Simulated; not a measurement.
in.yaml

```yaml
crystal:
  periodic: [false, false, false]
  atoms:
    - {symbol: B, position_ang: [0.084376, 0.005225, -1.440702]}
    - {symbol: N, position_ang: [-0.080498, 0.013599, -0.171509]}
    - {symbol: Ga, position_ang: [-0.003878, -0.018825, 1.612211]}
basis:
  gaussian: {orbitals: cc-pVDZ, fitting: {mean_field: def2-universal-jkfit}}
magnetization: {spin_polarized: false, initial_magnetization: 3}
correlation: {method: bccd, electrons: valence}
```

```sh
$ dft run in.yaml --threads 1 --pin off --events-out ev --progress --plain --max-ram 2393MiB
```

Log:

```
418 factors; integrals over basis functions are off by at most 5.7e-2 eV
mean field evaluation 1: about -54479.0560 eV, gradient 3.5e1 eV
mean field evaluation 2: about -54480.2911 eV, gradient 3.2e1 eV
mean field evaluation 4: about -54483.4164 eV, gradient 1.0e0 eV
mean field evaluation 8: about -54483.4258 eV, gradient 1.5e-6 eV
mean field evaluation 16: about -54483.4258 eV, gradient 1.1e-2 eV
mean field evaluation 32: about -54481.8500 eV, gradient 3.2e-5 eV
mean field evaluation 64: about -54481.8500 eV, gradient 4.2e-3 eV
mean field evaluation 96: about -54480.4016 eV, gradient 4.5e0 eV
mean field evaluation 128: about -54481.8307 eV, gradient 1.0e0 eV
mean field evaluation 160: about -54479.7656 eV, gradient 1.9e1 eV
...
mean field -54483.42576195 eV, -2002.2289665593 hartree, gradient 1.5e-6 eV, S^2 3.750000; 19 other end points of the search recorded, 0 dependent functions left out
...
determinant -54483.42576195 eV, -2002.2289665593 hartree, with singles and doubles -54490.83203700 eV, -2002.5011421473 hartree
determinant -54483.42012821 eV, -2002.2287595233 hartree, with singles and doubles -54490.82324890 eV, -2002.5008191905 hartree
determinant -54481.84999857 eV, -2002.1710583231 hartree, with singles and doubles -54488.75665158 eV, -2002.4248731397 hartree
determinant -54481.83956618 eV, -2002.1706749399 hartree, with singles and doubles -54488.74819306 eV, -2002.4245622947 hartree
determinant -54481.53280849 eV, -2002.1594018028 hartree, with singles and doubles -54488.40404628 eV, -2002.4119151340 hartree
determinant -54481.53131683 eV, -2002.1593469853 hartree, with singles and doubles -54488.44845656 eV, -2002.4135471817 hartree
determinant -54481.40474481 eV, -2002.1546955495 hartree, with singles and doubles -54488.38783115 eV, -2002.4113192389 hartree
determinant -54481.40140181 eV, -2002.1545726965 hartree, with singles and doubles -54488.39192231 eV, -2002.4114695864 hartree
determinant -54481.33782983 eV, -2002.1522364691 hartree, with singles and doubles -54488.26748799 eV, -2002.4068967093 hartree
determinant -54480.64462937 eV, -2002.1267618219 hartree, with singles and doubles -54488.51821014 eV, -2002.4161105785 hartree
determinant -54480.47845283 eV, -2002.1206549469 hartree, with singles and doubles -54488.32319451 eV, -2002.4089438861 hartree
determinant -54483.42576195 eV, -2002.2289665593 hartree, with singles and doubles -54490.83264253 eV, -2002.5011644000 hartree
determinant -54483.42012821 eV, -2002.2287595233 hartree, with singles and doubles -54490.82393767 eV, -2002.5008445023 hartree
11 core orbitals not correlated: weight in the atoms' cores, before any rotation towards them, 1.000 or more for the frozen orbitals, at most 0.000 for the correlated occupied ones
reference -54483.42576195 eV, -2002.2289665593 hartree; 12, 9 occupied and 32, 35 virtual orbitals, 418 factors
second order -7.02218003 eV of doubles, -0.06482620 eV of singles
cycle   1  -7.36718307 eV  change    4.0e-2 eV  update   2.3e-2
cycle   2  -7.37907020 eV  change   -1.2e-2 eV  update   9.5e-3
cycle   3  -7.38206472 eV  change   -3.0e-3 eV  update   3.9e-3
cycle   4  -7.37753955 eV  change    4.5e-3 eV  update   2.2e-3
cycle   5  -7.37863296 eV  change   -1.1e-3 eV  update   1.2e-3
cycle   6  -7.37837959 eV  change    2.5e-4 eV  update   3.9e-4
cycle   7  -7.37823460 eV  change    1.4e-4 eV  update   1.8e-4
cycle   8  -7.37827266 eV  change   -3.8e-5 eV  update   8.5e-5
cycle   9  -7.37825098 eV  change    2.2e-5 eV  update   3.8e-5
cycle  10  -7.37825038 eV  change    6.0e-7 eV  update   1.6e-5
Total energy: -54490.80401233 eV, -2002.5001122597 hartree
```

Ran on 1 thread of Arm Neoverse V2, shared host: 29 s wall, 0.16 GiB peak host memory.
